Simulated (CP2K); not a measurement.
# doublet C2H3Cl2F+, step by step

Aim: energy and forces (doublet C2H3Cl2F+, U-revPBE/def2-SVP), then energy and gradient (singlet C2H3Cl2F, revPBE/def2-SVPD), then energy and gradient (doublet C2H3Cl2F+, U-revPBE/def2-SVPD), then energy and forces (singlet C2H3Cl2F, revPBE/def2-TZVP), then energy and gradient (doublet C2H3Cl2F+, U-revPBE/def2-TZVP), then energy and forces (singlet C2H3Cl2F, revPBE/def2-TZVPD), then energy and gradient (doublet C2H3Cl2F+, U-revPBE/def2-TZVPD) of C2H3Cl2F. 

The results are computed with CP2K 2026.2.

1 further run of the same task is left out (set aside as unsound or not needed).

## Step 1: The structure to begin with

C2H3Cl2F+ has 8 atoms, charge +1, and is taken as a doublet. SMILES of the parent species: `CC(F)(Cl)Cl`. The coordinates come from a PBE0-D4/def2-TZVP relaxation. That shape belongs to the parent species and isn't relaxed for this state.

Bond lengths: C1–C2 1.502 Å, C2–F3 1.348 Å, C2–Cl4 1.776 Å, C2–Cl5 1.776 Å, C1–H6 1.091 Å, C1–H7 1.091 Å, C1–H8 1.088 Å. Some angles: C1–C2–F3 110.1°, C1–C2–Cl4 111.1°, C1–C2–Cl5 111.1°, F3–C2–Cl4 107.6°, F3–C2–Cl5 107.6°, Cl4–C2–Cl5 109.3°, C2–C1–H6 108.9°, C2–C1–H7 108.9°, C2–C1–H8 110.1°, H6–C1–H7 109.8°.

## Step 2: Energy and forces at U-revPBE/def2-SVP (run 1)

The input, molecule.inp:

```
&FORCE_EVAL
    METHOD QUICKSTEP
    &DFT
        BASIS_SET_FILE_NAME ./def2_svp.basis
        POTENTIAL_FILE_NAME POTENTIAL
        CHARGE 1
        MULTIPLICITY 2
        UKS T
        &QS
            METHOD GAPW
            EPS_DEFAULT 1.0E-10
        &END QS
        &MGRID
            CUTOFF 280
            REL_CUTOFF 50
            NGRIDS 4
        &END MGRID
        ! no periodic images
        &POISSON
            PERIODIC NONE
            POISSON_SOLVER MULTIPOLE
        &END POISSON
        ! SCF settings
        &SCF
            SCF_GUESS ATOMIC
            EPS_SCF 1.0E-06
            MAX_SCF 30
            &OT ON
                MINIMIZER DIIS
                PRECONDITIONER FULL_ALL
            &END OT
            &OUTER_SCF
                EPS_SCF 1.0E-06
                MAX_SCF 10
            &END OUTER_SCF
        &END SCF
        ! functional
        &XC
            &XC_FUNCTIONAL
                &PBE
                    PARAMETRIZATION REVPBE
                &END PBE
            &END XC_FUNCTIONAL
        &END XC
        &PRINT
            &MOMENTS
                PERIODIC F
                REFERENCE COM
                MAX_MOMENT 1
            &END MOMENTS
            &MO_CUBES
                NLUMO 5
                NHOMO -1
                WRITE_CUBE F
            &END MO_CUBES
            &HIRSHFELD OFF
            &END HIRSHFELD
        &END PRINT
    &END DFT
    ! structure
    &SUBSYS
        ! vacuum box
        &CELL
            ABC [angstrom] 10.9 11.6 11.8
            PERIODIC NONE
        &END CELL
        &COORD
            C     -0.133500    -0.505900     0.646300
            C      0.199400     0.391300    -0.511300
            F      1.523600     0.643200    -0.537400
            Cl    -0.232400    -0.372700    -2.055900
            Cl    -0.641100     1.950200    -0.373000
            H      0.163400    -0.011800     1.572000
            H      0.414900    -1.442000     0.535900
            H     -1.202100    -0.709300     0.667600
        &END COORD
        &TOPOLOGY
            &CENTER_COORDINATES
            &END CENTER_COORDINATES
        &END TOPOLOGY
        &KIND C
            BASIS_SET def2-SVP
            POTENTIAL ALL
        &END KIND
        &KIND F
            BASIS_SET def2-SVP
            POTENTIAL ALL
        &END KIND
        &KIND Cl
            BASIS_SET def2-SVP
            POTENTIAL ALL
        &END KIND
        &KIND H
            BASIS_SET def2-SVP
            POTENTIAL ALL
        &END KIND
    &END SUBSYS
    &PRINT
        &FORCES ON
        &END FORCES
    &END PRINT
&END FORCE_EVAL

&GLOBAL
    PROJECT molecule
    RUN_TYPE ENERGY_FORCE
    PRINT_LEVEL MEDIUM
&END GLOBAL
```

The run is started by

```console
$ OMP_NUM_THREADS=2 cp2k.psmp molecule.inp > molecule.out
```

Output:

```text
CP2K| version string:                                       CP2K version 2026.2
 CP2K| Input file name                                              molecule.inp

 GLOBAL| Basis set file name                                    ./def2_svp.basis
 GLOBAL| Potential file name                                           POTENTIAL
 GLOBAL| Coordinate file name                                      __STD_INPUT__
 GLOBAL| Method name                                                        CP2K
 GLOBAL| Project name                                                   molecule
 GLOBAL| Run type                                                   ENERGY_FORCE
 GLOBAL| FFT library                                                       FFTW3
 GLOBAL| Diagonalization library                                       ScaLAPACK
 GLOBAL| Global print level                                               MEDIUM
 GLOBAL| Total number of message passing processes                             1
 GLOBAL| Number of threads for this process                                    2
 GLOBAL| CPU model name            INTEL(R) XEON(R) PLATINUM 8581C CPU @ 2.10GHz

 CELL| Volume [angstrom^3]:                                          1491.992000
 CELL| Vector a [angstrom]:      10.900     0.000     0.000   |a| =    10.900000
 CELL| Vector b [angstrom]:       0.000    11.600     0.000   |b| =    11.600000
 CELL| Vector c [angstrom]:       0.000     0.000    11.800   |c| =    11.800000
 CELL| Angle (b,c), alpha [degree]:                                    90.000000
 CELL| Angle (a,c), beta  [degree]:                                    90.000000
 CELL| Angle (a,b), gamma [degree]:                                    90.000000
 CELL| Numerically orthorhombic:                                             YES
 CELL| Periodicity                                                          NONE

 GENERATE|  Preliminary Number of Bonds generated:                             0
 GENERATE|  Achieved consistency in connectivity generation.

 PW_GRID| Information for grid number                                          1
 PW_GRID| Cutoff [a.u.]                                                     22.9
 PW_GRID| spherical cutoff:                                                   NO
 PW_GRID|   Bounds   1              0      49                Points:          50
 PW_GRID|   Bounds   2              0      49                Points:          50
 PW_GRID|   Bounds   3              0      49                Points:          50
 PW_GRID| Volume element (a.u.^3)  0.8055E-01     Volume (a.u.^3)     10068.4612
 PW_GRID| Grid span                                                    HALFSPACE

 DFT| Spin unrestricted (spin-polarized) Kohn-Sham calculation               UKS
 DFT| Multiplicity                                                             2
 DFT| Number of spin states                                                    2
 DFT| Charge                                                                   1
 DFT| Self-interaction correction (SIC)                                       NO
 DFT| Cutoffs: density                                              1.000000E-10
 DFT|          gradient                                             1.000000E-10
 DFT|          tau                                                  1.000000E-10
 DFT|          cutoff_smoothing_range                               0.000000E+00
 DFT| XC density smoothing                                                  NONE
 DFT| XC derivatives                                                          PW

 FUNCTIONAL| PBE:

 QS| Method:                                                                GAPW
 QS| Density plane wave grid type                        NON-SPHERICAL FULLSPACE
 QS| Number of grid levels:                                                    4
 QS| Density cutoff [a.u.]:                                                140.0
 QS| Multi grid cutoff [a.u.]: 1) grid level                               140.0
 QS|                           2) grid level                                46.7
 QS|                           3) grid level                                15.6
 QS|                           4) grid level                                 5.2
 QS| Grid level progression factor:                                          3.0
 QS| Relative density cutoff [a.u.]:                                        25.0
 QS| Interaction thresholds: eps_pgf_orb:                                1.0E-05
 QS|                         eps_filter_matrix:                          0.0E+00
 QS|                         eps_core_charge:                            1.0E-12
 QS|                         eps_rho_gspace:                             1.0E-10
 QS|                         eps_rho_rspace:                             1.0E-10
 QS|                         eps_gvg_rspace:                             1.0E-05
 QS|                         eps_ppl:                                    1.0E-02
 QS|                         eps_ppnl:                                   1.0E-07
 QS| GAPW|      One center basis from orbital basis primitives
 QS| GAPW|                   eps_fit:                                    1.0E-04
 QS| GAPW|                   eps_iso:                                    1.0E-12
 QS| GAPW|                   eps_svd:                                    1.0E-08
 QS| GAPW|                   eps_cpc:                                    1.0E-10
 QS| GAPW|   atom-r-grid: quadrature:                                     GC_LOG
 QS| GAPW|      atom-s-grid:  max l :                                          4
 QS| GAPW|      max_l_rho0 :                                                   2

 ATOMIC KIND INFORMATION

[... 251 lines left out ...]
  Decoupling Energy:                                               0.0856606786
[... 17 lines left out ...]
  Decoupling Energy:                                               0.0802058253
[... 17 lines left out ...]
  Decoupling Energy:                                               0.0796952134
[... 30 lines left out ...]
  outer SCF iter =    1 RMS gradient =   0.17E-02 energy =      -1096.9163777481
[... 28 lines left out ...]
  Decoupling Energy:                                               0.0794863968
[... 17 lines left out ...]
  Decoupling Energy:                                               0.0794924468
[... 17 lines left out ...]
  Decoupling Energy:                                               0.0794918969
[... 30 lines left out ...]
  outer SCF iter =    2 RMS gradient =   0.19E-03 energy =      -1097.2059734675
[... 28 lines left out ...]
  Decoupling Energy:                                               0.0794917609
[... 17 lines left out ...]
  Decoupling Energy:                                               0.0794919443
[... 17 lines left out ...]
  Decoupling Energy:                                               0.0794929273
[... 30 lines left out ...]
  outer SCF iter =    3 RMS gradient =   0.35E-03 energy =      -1097.2078337023
[... 28 lines left out ...]
  Decoupling Energy:                                               0.0795362828
[... 17 lines left out ...]
  Decoupling Energy:                                               0.0795579116
[... 17 lines left out ...]
  Decoupling Energy:                                               0.0795617456
[... 30 lines left out ...]
  outer SCF iter =    4 RMS gradient =   0.13E-01 energy =      -1213.5944582466
[... 28 lines left out ...]
  Decoupling Energy:                                               0.1561152078
[... 17 lines left out ...]
  Decoupling Energy:                                               0.8352768463
[... 17 lines left out ...]
  Decoupling Energy:                                               0.8713128337
[... 30 lines left out ...]
  outer SCF iter =    5 RMS gradient =   0.21E-02 energy =       -982.1005480790
[... 28 lines left out ...]
  Decoupling Energy:                                               3.2134802668
[... 17 lines left out ...]
  Decoupling Energy:                                               2.7237329482
[... 17 lines left out ...]
  Decoupling Energy:                                               2.5666875201
[... 30 lines left out ...]
  outer SCF iter =    6 RMS gradient =   0.26E-01 energy =       -639.7212513186
[... 28 lines left out ...]
  Decoupling Energy:                                               2.3854636966
[... 17 lines left out ...]
  Decoupling Energy:                                               2.4325989081
[... 17 lines left out ...]
  Decoupling Energy:                                               2.3718800592
[... 30 lines left out ...]
  outer SCF iter =    7 RMS gradient =   0.23E-01 energy =       -630.0141379916
[... 28 lines left out ...]
  Decoupling Energy:                                               2.0736294768
[... 17 lines left out ...]
  Decoupling Energy:                                               2.1992893069
[... 17 lines left out ...]
  Decoupling Energy:                                               1.8454980359
[... 30 lines left out ...]
  outer SCF iter =    8 RMS gradient =   0.29E-01 energy =       -643.0962360811
[... 28 lines left out ...]
  Decoupling Energy:                                               1.4233679544
[... 17 lines left out ...]
  Decoupling Energy:                                               1.4697566920
[... 17 lines left out ...]
  Decoupling Energy:                                               1.4759180625
[... 30 lines left out ...]
  outer SCF iter =    9 RMS gradient =   0.39E-01 energy =       -666.5997123741
[... 28 lines left out ...]
  Decoupling Energy:                                               2.2710937255
[... 17 lines left out ...]
  Decoupling Energy:                                               2.1625124369
[... 17 lines left out ...]
  Decoupling Energy:                                               1.8084873034
[... 30 lines left out ...]
  outer SCF iter =   10 RMS gradient =   0.31E-01 energy =       -628.4019548134
[... 12 lines left out ...]
  Step     Update method      Time    Convergence         Total energy    Change
  ------------------------------------------------------------------------------
  Decoupling Energy:                                               1.6146355619
     1 OT DIIS     0.15E+00    4.8     0.06247974      -628.5998730839 -1.98E-01
  Decoupling Energy:                                               1.9559159708
     2 OT DIIS     0.15E+00    2.4     0.05732904      -621.1861660444  7.41E+00
  Decoupling Energy:                                               2.7016689592
     3 OT SD       0.15E+00    2.5     0.04713742      -605.8805466308  1.53E+01
  Decoupling Energy:                                               2.8028656919
     4 OT DIIS     0.15E+00    2.5     0.04693004      -604.3938289320  1.49E+00
  Decoupling Energy:                                               2.5864548514
     5 OT SD       0.15E+00    2.3     0.05517294      -608.7256284131 -4.33E+00
  Decoupling Energy:                                               2.7538241494
     6 OT DIIS     0.15E+00    2.4     0.04885661      -605.3422485463  3.38E+00
  Decoupling Energy:                                               2.6507732847
     7 OT DIIS     0.15E+00    2.4     0.04088308      -602.4736192303  2.87E+00
  Decoupling Energy:                                               2.6923010435
     8 OT DIIS     0.15E+00    2.6     0.02921164      -597.6517138831  4.82E+00
  Decoupling Energy:                                               2.6489842267
     9 OT SD       0.15E+00    2.2     0.03135095      -598.0347334683 -3.83E-01
  Decoupling Energy:                                               2.5911528007
    10 OT SD       0.15E+00    2.4     0.02810268      -597.3739208083  6.61E-01
  Decoupling Energy:                                               2.5304886823
    11 OT DIIS     0.15E+00    2.6     0.02679417      -596.7491620845  6.25E-01
  Decoupling Energy:                                               2.5429600894
    12 OT DIIS     0.15E+00    2.3     0.03098520      -593.5562640847  3.19E+00
  Decoupling Energy:                                               2.4068458489
    13 OT DIIS     0.15E+00    2.2     0.02668918      -594.9786208287 -1.42E+00
  Decoupling Energy:                                               2.3125238615
    14 OT DIIS     0.15E+00    2.0     0.02509726      -594.3837352032  5.95E-01
  Decoupling Energy:                                               2.3088978779
    15 OT DIIS     0.15E+00    1.9     0.02456112      -592.9536727414  1.43E+00
  Decoupling Energy:                                               2.2598422115
    16 OT DIIS     0.15E+00    1.9     0.02393611      -590.1059267437  2.85E+00
  Decoupling Energy:                                               2.1959854258
    17 OT DIIS     0.15E+00    1.9     0.02379925      -589.0078763501  1.10E+00
  Decoupling Energy:                                               2.1320832265
    18 OT SD       0.15E+00    2.3     0.02368227      -588.4151780567  5.93E-01
  Decoupling Energy:                                               2.0466797064
    19 OT SD       0.15E+00    3.6     0.02409693      -588.6535548353 -2.38E-01
  Decoupling Energy:                                               1.9658415556
    20 OT SD       0.15E+00    3.7     0.02462890      -588.8941390061 -2.41E-01
  Decoupling Energy:                                               1.8899212635
    21 OT SD       0.15E+00    3.6     0.02522229      -589.1260922153 -2.32E-01
  Decoupling Energy:                                               1.8190179997
    22 OT SD       0.15E+00    3.5     0.02585127      -589.3430066779 -2.17E-01
  Decoupling Energy:                                               1.7530366544
    23 OT SD       0.15E+00    3.4     0.02650369      -589.5414259366 -1.98E-01
  Decoupling Energy:                                               1.6917545672
    24 OT SD       0.15E+00    3.7     0.02717475      -589.7198834313 -1.78E-01
  Decoupling Energy:                                               1.6348792143
    25 OT SD       0.15E+00    3.5     0.02786420      -589.8783271861 -1.58E-01
  Decoupling Energy:                                               1.5820918935
    26 OT SD       0.15E+00    3.4     0.02857489      -590.0177995835 -1.39E-01
  Decoupling Energy:                                               1.5330779897
    27 OT SD       0.15E+00    3.3     0.02931190      -590.1402764571 -1.22E-01
  Decoupling Energy:                                               1.4875464718
    28 OT SD       0.15E+00    3.4     0.03008192      -590.2486016664 -1.08E-01
  Decoupling Energy:                                               1.4452416073
    29 OT SD       0.15E+00    2.4     0.03089280      -590.3464760407 -9.79E-02
  Decoupling Energy:                                               1.4059494489
    30 OT SD       0.15E+00    2.1     0.03175296      -590.4384741649 -9.20E-02

  Leaving inner SCF loop after reaching    30 steps.

  Electronic density on regular grids:        -36.0967274828       20.9032725172
  Core density on regular grids:               58.0000000000        0.0000000000
  Hard and soft densities (Lebedev):          -65.7303697384      -48.4495786667
  Total Rho_soft + Rho1_hard - Rho1_soft      -53.3775185545
  Total charge density (r-space):               4.6224814455
  Total Rho_soft + Rho0_soft (g-space):         4.6224813786

  Overlap energy of the core charge distribution:               0.00000280762942
  Self energy of the core charge distribution:               -564.70515759292732
  Core Hamiltonian energy:                                    -48.32742180035214
  Hartree energy:                                             221.38382919072890
  Exchange-correlation energy:                                -19.93258325454616

  GAPW| Exc from hard and soft atomic rho1:                   -32.22110209324246
  GAPW| local Eh = 1 center integrals:                       -146.63604142216693

  Total energy:                                              -590.43847416487677

  outer SCF iter =   11 RMS gradient =   0.32E-01 energy =       -590.4384741649
  outer SCF loop FAILED to converge after   11 iterations or  330 steps

 *******************************************************************************
 *   ___                                                                       *
 *  /   \                                                                      *
 * [ABORT]                                                                     *
 *  \___/     SCF run NOT converged. To continue the calculation regardless,   *
 *    |             please set the keyword IGNORE_CONVERGENCE_FAILURE.         *
 *  O/|                                                                        *
 * /| |                                                                        *
 * / \                                                            qs_scf.F:702 *
 *******************************************************************************

 ===== Routine Calling Stack =====

            4 scf_env_do_scf
            3 qs_energies
            2 qs_forces
            1 CP2K
```

Wall time 11 min (2 threads of INTEL XEON PLATINUM 8581C at 2.10GHz (Emerald Rapids), shared host); peak memory 1.1 GiB.

The run stopped without converging.

(Part 1 of 2 ends here.)
